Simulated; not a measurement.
**Nudged elastic band run: BH$_{5}$N**

input.yaml

```yaml
crystal:
  periodic: [false, false, false]
  atoms:
    - { symbol: B, position_ang: [-0.131054, 0.013988, -0.070922] }
    - { symbol: H, position_ang: [-0.729424, 0.238285, 0.952321] }
    - { symbol: H, position_ang: [1.060277, -0.176311, -0.047272] }
    - { symbol: H, position_ang: [-0.722215, -0.021163, -1.120331] }
    - { symbol: "N", position_ang: [-0.185628, 0.187623, 3.479547] }
    - { symbol: H, position_ang: [-0.021152, -0.822772, 3.322394] }
    - { symbol: H, position_ang: [0.729196, 0.58035, 3.194261] }
magnetization:
  spin_polarized: true
  initial_magnetization: 1
basis:
  gaussian: { orbitals: def2-SVP }
hamiltonian:
  xc: r2scan
neb:
  order_check: false
  images: 5
  f_tol: 0.05
  max_iterations: 60
  final_atoms:
    - { symbol: B, position_ang: [0.2157995, 0.11053634, 0.44756594] }
    - { symbol: H, position_ang: [-1.04898698, 0.55658352, 2.18486497] }
    - { symbol: H, position_ang: [1.36865493, -0.22632517, 0.27815948] }
    - { symbol: H, position_ang: [-0.71713986, -0.30131834, -0.2090256] }
    - { symbol: "N", position_ang: [-0.15082037, 0.09779151, 2.01725005] }
    - { symbol: H, position_ang: [-0.21905981, -0.84354336, 2.43215274] }
    - { symbol: H, position_ang: [0.55155258, 0.60627549, 2.55903041] }
  initial_path:
    images:
      - { positions_ang: [[-0.131054, 0.013988, -0.070922], [-0.729424, 0.238285, 0.952321], [1.060277, -0.176311, -0.047272], [-0.722215, -0.021163, -1.120331], [-0.185628, 0.187623, 3.479547], [-0.021152, -0.822772, 3.322394], [0.729196, 0.58035, 3.194261]] }
      - { positions_ang: [[-0.07777828, 0.00260945, -0.04713316], [-0.48664813, 0.15911258, 1.11487492], [1.06393186, -0.13292953, -0.22242723], [-0.81114713, -0.017913, -0.95221789], [-0.13352085, 0.13192238, 3.25288022], [-0.19722733, -0.79375656, 3.32490039], [0.64238987, 0.65095468, 3.23912075]] }
      - { positions_ang: [[-0.02450256, -0.00876911, -0.02334432], [-0.24387227, 0.07994015, 1.27742884], [1.06758672, -0.08954805, -0.39758247], [-0.90007926, -0.01466299, -0.78410478], [-0.08141369, 0.07622177, 3.02621344], [-0.37330266, -0.76474113, 3.32740679], [0.55558373, 0.72155936, 3.28398049]] }
      - { positions_ang: [[0.02877316, -0.02014766, 0.00044452], [-0.0010964, 0.00076773, 1.43998276], [1.07124157, -0.04616658, -0.5727377], [-0.98901139, -0.01141299, -0.61599166], [-0.02930654, 0.02052115, 2.79954666], [-0.54937799, -0.73572569, 3.32991318], [0.4687776, 0.79216404, 3.32884024]] }
      - { positions_ang: [[0.09111527, 0.02341367, 0.14948499], [-0.35039326, 0.18603966, 1.68827683], [1.17037936, -0.10621944, -0.28910531], [-0.89838755, -0.1080481, -0.48033631], [-0.06981115, 0.04627794, 2.53878113], [-0.43927193, -0.77166492, 3.0306597], [0.49636926, 0.73020119, 3.07223696]] }
      - { positions_ang: [[0.15345739, 0.066975, 0.29852547], [-0.69969012, 0.37131159, 1.9365709], [1.26951715, -0.1662723, -0.00547291], [-0.8077637, -0.20468322, -0.34468095], [-0.11031576, 0.07203473, 2.27801559], [-0.32916587, -0.80760414, 2.73140622], [0.52396092, 0.66823834, 2.81563369]] }
      - { positions_ang: [[0.2157995, 0.11053634, 0.44756594], [-1.04898698, 0.55658352, 2.18486497], [1.36865493, -0.22632517, 0.27815948], [-0.71713986, -0.30131834, -0.2090256], [-0.15082037, 0.09779151, 2.01725005], [-0.21905981, -0.84354336, 2.43215274], [0.55155258, 0.60627549, 2.55903041]] }
```

Command:

```bash
$ dft run input.yaml --threads 1 --pin off --max-ram 2048MiB --backend cpu --events-out ev --progress --plain --runs-dir out
```

Output, in part (warnings, iteration lines):

```
NEB end point (image 0): max|allowed force component| = 1.107e-2 eV/Å (the criterion of neb.relax_end_points is 1.000e-2)
NEB end point (image 6): max|allowed force component| = 5.223e-3 eV/Å (the criterion of neb.relax_end_points is 1.000e-2)
NEB iter   1: max|band force component| = 2.545e1 eV/Å  barrier→ = 2.3032 eV  barrier← = 4.3224 eV  Δτ_max = 0.2000 Å  (384 SCF iters)
NEB iter   2: max|band force component| = 2.145e0 eV/Å  barrier→ = 0.6691 eV  barrier← = 2.6883 eV  Δτ_max = 0.2000 Å  (194 SCF iters)
NEB iter   3: max|band force component| = 1.045e0 eV/Å  barrier→ = 0.5505 eV  barrier← = 2.5697 eV  Δτ_max = 0.1960 Å  (175 SCF iters)
NEB iter   4: max|band force component| = 1.191e0 eV/Å  barrier→ = 0.2542 eV  barrier← = 2.2734 eV  Δτ_max = 0.1012 Å  (173 SCF iters)
NEB iter   5: max|band force component| = 1.016e0 eV/Å  barrier→ = 0.1994 eV  barrier← = 2.2186 eV  Δτ_max = 0.1007 Å  (174 SCF iters)
NEB iter   6: max|band force component| = 1.581e0 eV/Å  barrier→ = 0.1551 eV  barrier← = 2.1743 eV  Δτ_max = 0.0502 Å  (166 SCF iters)
NEB iter   7: max|band force component| = 5.558e-1 eV/Å  barrier→ = 0.1013 eV  barrier← = 2.1205 eV  Δτ_max = 0.1003 Å  (164 SCF iters)
NEB iter   8: max|band force component| = 4.720e-1 eV/Å  barrier→ = 0.0333 eV  barrier← = 2.0525 eV  CI = image 2  Δτ_max = 0.1002 Å  (167 SCF iters)
NEB iter   9: max|band force component| = 3.837e-1 eV/Å  barrier→ = 0.0165 eV  barrier← = 2.0357 eV  CI = image 1  Δτ_max = 0.0500 Å  (170 SCF iters)
NEB iter  10: max|band force component| = 2.261e-1 eV/Å  barrier→ = 0.0148 eV  barrier← = 2.0340 eV  CI = image 1  Δτ_max = 0.0999 Å  (166 SCF iters)
NEB iter  11: max|band force component| = 2.737e-1 eV/Å  barrier→ = 0.0144 eV  barrier← = 2.0336 eV  CI = image 1  Δτ_max = 0.1023 Å  (163 SCF iters)
NEB iter  12: max|band force component| = 3.669e-1 eV/Å  barrier→ = 0.0172 eV  barrier← = 2.0363 eV  CI = image 1  Δτ_max = 0.0500 Å  (164 SCF iters)
NEB iter  13: max|band force component| = 5.395e-1 eV/Å  barrier→ = 0.0143 eV  barrier← = 2.0335 eV  CI = image 1  Δτ_max = 0.0251 Å  (168 SCF iters)
NEB iter  14: max|band force component| = 4.803e-1 eV/Å  barrier→ = 0.0140 eV  barrier← = 2.0331 eV  CI = image 1  Δτ_max = 0.0499 Å  (165 SCF iters)
NEB iter  15: max|band force component| = 5.680e-1 eV/Å  barrier→ = 0.0139 eV  barrier← = 2.0331 eV  CI = image 1  Δτ_max = 0.0989 Å  (157 SCF iters)
NEB iter  16: max|band force component| = 7.548e-1 eV/Å  barrier→ = 0.0138 eV  barrier← = 2.0329 eV  CI = image 1  Δτ_max = 0.1839 Å  (165 SCF iters)
NEB iter  17: max|band force component| = 8.016e-1 eV/Å  barrier→ = 0.0136 eV  barrier← = 2.0328 eV  CI = image 1  Δτ_max = 0.2000 Å  (163 SCF iters)
NEB iter  18: max|band force component| = 9.117e-1 eV/Å  barrier→ = 0.0135 eV  barrier← = 2.0327 eV  CI = image 1  Δτ_max = 0.1010 Å  (163 SCF iters)
NEB iter  19: max|band force component| = 8.015e-1 eV/Å  barrier→ = 0.0134 eV  barrier← = 2.0326 eV  CI = image 1  Δτ_max = 0.0500 Å  (162 SCF iters)
NEB iter  20: max|band force component| = 6.903e-1 eV/Å  barrier→ = 0.0132 eV  barrier← = 2.0324 eV  CI = image 1  Δτ_max = 0.0501 Å  (163 SCF iters)
NEB iter  21: max|band force component| = 6.988e-1 eV/Å  barrier→ = 0.0128 eV  barrier← = 2.0320 eV  CI = image 1  Δτ_max = 0.0500 Å  (161 SCF iters)
NEB iter  22: max|band force component| = 7.534e-1 eV/Å  barrier→ = 0.0126 eV  barrier← = 2.0318 eV  CI = image 1  Δτ_max = 0.1014 Å  (159 SCF iters)
NEB iter  23: max|band force component| = 9.620e-1 eV/Å  barrier→ = 0.0125 eV  barrier← = 2.0317 eV  CI = image 1  Δτ_max = 0.1005 Å  (159 SCF iters)
NEB iter  24: max|band force component| = 2.560e0 eV/Å  barrier→ = 0.0124 eV  barrier← = 2.0315 eV  CI = image 1  Δτ_max = 0.0508 Å  (156 SCF iters)
NEB iter  25: max|band force component| = 2.192e0 eV/Å  barrier→ = 0.0121 eV  barrier← = 2.0313 eV  CI = image 1  Δτ_max = 0.0502 Å  (164 SCF iters)
NEB iter  26: max|band force component| = 8.104e-1 eV/Å  barrier→ = 0.0117 eV  barrier← = 2.0309 eV  CI = image 1  Δτ_max = 0.0991 Å  (165 SCF iters)
NEB iter  27: max|band force component| = 5.715e-1 eV/Å  barrier→ = 0.0134 eV  barrier← = 2.0326 eV  CI = image 1  Δτ_max = 0.0999 Å  (166 SCF iters)
NEB iter  28: max|band force component| = 8.867e-1 eV/Å  barrier→ = 0.0106 eV  barrier← = 2.0298 eV  CI = image 1  Δτ_max = 0.0501 Å  (168 SCF iters)
NEB iter  29: max|band force component| = 9.725e-1 eV/Å  barrier→ = 0.0104 eV  barrier← = 2.0296 eV  CI = image 1  Δτ_max = 0.0250 Å  (160 SCF iters)
NEB iter  30: max|band force component| = 7.676e-1 eV/Å  barrier→ = 0.0101 eV  barrier← = 2.0293 eV  CI = image 1  Δτ_max = 0.0257 Å  (157 SCF iters)
NEB iter  31: max|band force component| = 4.809e-1 eV/Å  barrier→ = 0.0095 eV  barrier← = 2.0287 eV  CI = image 1  Δτ_max = 0.0499 Å  (161 SCF iters)
NEB iter  32: max|band force component| = 4.584e-1 eV/Å  barrier→ = 0.0090 eV  barrier← = 2.0282 eV  CI = image 1  Δτ_max = 0.0495 Å  (162 SCF iters)
NEB iter  33: max|band force component| = 3.121e-1 eV/Å  barrier→ = 0.0081 eV  barrier← = 2.0273 eV  CI = image 1  Δτ_max = 0.0501 Å  (162 SCF iters)
NEB iter  34: max|band force component| = 2.886e-1 eV/Å  barrier→ = 0.0073 eV  barrier← = 2.0264 eV  CI = image 1  Δτ_max = 0.0500 Å  (161 SCF iters)
NEB iter  35: max|band force component| = 3.768e-1 eV/Å  barrier→ = 0.0067 eV  barrier← = 2.0259 eV  CI = image 1  Δτ_max = 0.0251 Å  (163 SCF iters)
NEB iter  36: max|band force component| = 3.382e-1 eV/Å  barrier→ = 0.0062 eV  barrier← = 2.0254 eV  CI = image 1  Δτ_max = 0.0250 Å  (160 SCF iters)
NEB iter  37: max|band force component| = 3.519e-1 eV/Å  barrier→ = 0.0057 eV  barrier← = 2.0249 eV  CI = image 1  Δτ_max = 0.0250 Å  (166 SCF iters)
NEB iter  38: max|band force component| = 3.837e-1 eV/Å  barrier→ = 0.0051 eV  barrier← = 2.0243 eV  CI = image 1  Δτ_max = 0.0251 Å  (166 SCF iters)
NEB iter  39: max|band force component| = 4.385e-1 eV/Å  barrier→ = 0.0048 eV  barrier← = 2.0240 eV  CI = image 1  Δτ_max = 0.0492 Å  (162 SCF iters)
NEB iter  40: max|band force component| = 5.501e-1 eV/Å  barrier→ = 0.0041 eV  barrier← = 2.0233 eV  CI = image 1  Δτ_max = 0.0999 Å  (158 SCF iters)
NEB iter  41: max|band force component| = 7.327e-1 eV/Å  barrier→ = 0.0035 eV  barrier← = 2.0227 eV  CI = image 1  Δτ_max = 0.1002 Å  (160 SCF iters)
NEB iter  42: max|band force component| = 8.678e-1 eV/Å  barrier→ = 0.0015 eV  barrier← = 2.0207 eV  CI = image 1  Δτ_max = 0.0503 Å  (162 SCF iters)
NEB iter  43: max|band force component| = 8.736e-1 eV/Å  barrier→ = 0.0025 eV  barrier← = 2.0217 eV  CI = image 1  Δτ_max = 0.1004 Å  (162 SCF iters)
NEB iter  44: max|band force component| = 7.066e-1 eV/Å  barrier→ = 0.0058 eV  barrier← = 2.0250 eV  CI = image 1  Δτ_max = 0.1013 Å  (160 SCF iters)
NEB iter  45: max|band force component| = 5.989e-1 eV/Å  barrier→ = 0.0065 eV  barrier← = 2.0257 eV  CI = image 1  Δτ_max = 0.1005 Å  (156 SCF iters)
NEB iter  46: max|band force component| = 4.665e-1 eV/Å  barrier→ = 0.0030 eV  barrier← = 2.0222 eV  CI = image 1  Δτ_max = 0.1008 Å  (159 SCF iters)
NEB iter  47: max|band force component| = 6.265e-1 eV/Å  barrier→ = 0.0004 eV  barrier← = 2.0195 eV  CI = image 1  Δτ_max = 0.0523 Å  (157 SCF iters)
NEB iter  48: max|band force component| = 5.185e-1 eV/Å  barrier→ = -0.0009 eV  barrier← = 2.0183 eV  CI = image 1  Δτ_max = 0.0513 Å  (160 SCF iters)
NEB iter  49: max|band force component| = 7.640e-1 eV/Å  barrier→ = 0.0000 eV  barrier← = 2.0192 eV  CI = image 1  Δτ_max = 0.0500 Å  (160 SCF iters)
NEB iter  50: max|band force component| = 1.076e0 eV/Å  barrier→ = 0.0005 eV  barrier← = 2.0196 eV  CI = image 1  Δτ_max = 0.1028 Å  (159 SCF iters)
NEB iter  51: max|band force component| = 1.240e0 eV/Å  barrier→ = 0.0134 eV  barrier← = 2.0325 eV  CI = image 1  Δτ_max = 0.1011 Å  (165 SCF iters)
NEB iter  52: max|band force component| = 1.331e0 eV/Å  barrier→ = 0.0001 eV  barrier← = 2.0193 eV  CI = image 1  Δτ_max = 0.1002 Å  (162 SCF iters)
NEB iter  53: max|band force component| = 1.100e0 eV/Å  barrier→ = 0.0000 eV  barrier← = 2.0192 eV  CI = image 1  Δτ_max = 0.0994 Å  (161 SCF iters)
NEB iter  54: max|band force component| = 9.216e-1 eV/Å  barrier→ = -0.0001 eV  barrier← = 2.0191 eV  CI = image 1  Δτ_max = 0.2000 Å  (163 SCF iters)
NEB iter  55: max|band force component| = 1.644e0 eV/Å  barrier→ = -0.0003 eV  barrier← = 2.0189 eV  CI = image 1  Δτ_max = 0.0990 Å  (167 SCF iters)
NEB iter  56: max|band force component| = 6.344e-1 eV/Å  barrier→ = -0.0005 eV  barrier← = 2.0187 eV  CI = image 1  Δτ_max = 0.1983 Å  (161 SCF iters)
NEB iter  57: max|band force component| = 7.041e-1 eV/Å  barrier→ = -0.0010 eV  barrier← = 2.0182 eV  CI = image 1  Δτ_max = 0.2000 Å  (168 SCF iters)
NEB iter  58: max|band force component| = 7.529e-1 eV/Å  barrier→ = 0.0250 eV  barrier← = 2.0442 eV  CI = image 1  Δτ_max = 0.1008 Å  (173 SCF iters)
NEB iter  59: max|band force component| = 4.708e-1 eV/Å  barrier→ = 0.0008 eV  barrier← = 2.0200 eV  CI = image 1  Δτ_max = 0.1013 Å  (159 SCF iters)
NEB iter  60: max|band force component| = 3.900e-1 eV/Å  barrier→ = -0.0017 eV  barrier← = 2.0175 eV  CI = image 1  Δτ_max = 0.1010 Å  (156 SCF iters)
Error: NEB band did not converge after 60 iterations: max|band force component| = 3.90e-1 eV/Å (threshold 5.0e-2); raise `neb.max_iterations` in a new run, which can start from the last band evaluated (`neb.initial_path`, with `crystal.atoms` and `neb.final_atoms` set to its first and last images), …
```

The run ended unconverged. The band didn't meet its force threshold, so its energies are provisional: the largest band force was still 0.39 eV/Å, and over the last iterations the top moved between 0.00 and 0.03 eV. Neighbouring images lie up to 2.5 Å apart, so the band is torn or far too coarse. Inner images lie below an end point, which means an intermediate or an end that isn't the lowest structure nearby.

Final band (atoms are numbered from 1 in the order of the input):

| image | path coordinate (Å) | energy (eV) | B1–H2 (Å) | B1–N5 (Å) | H2–N5 (Å) |
| --- | --- | --- | --- | --- | --- |
| 0 | 0.00 | 0.000 | 1.21 | 3.56 | 2.59 |
| 1 | 0.46 | -0.002 | 1.21 | 3.52 | 2.72 |
| 2 | 2.77 | -2.223 | 1.21 | 1.48 | 2.23 |
| 3 | 5.09 | -1.730 | 1.23 | 1.48 | 1.89 |
| 4 | 7.48 | -2.008 | 2.19 | 1.61 | 1.02 |
| 5 | 9.93 | -2.381 | 1.23 | 1.45 | 2.23 |
| 6 | 12.38 | -2.019 | 2.19 | 1.61 | 1.02 |

Time of the run: 10 min on 1 thread of Intel(R) Xeon(R) Platinum 8375C CPU @ 2.90GHz (Ice Lake) (shared host), peak memory 0.15 GiB.
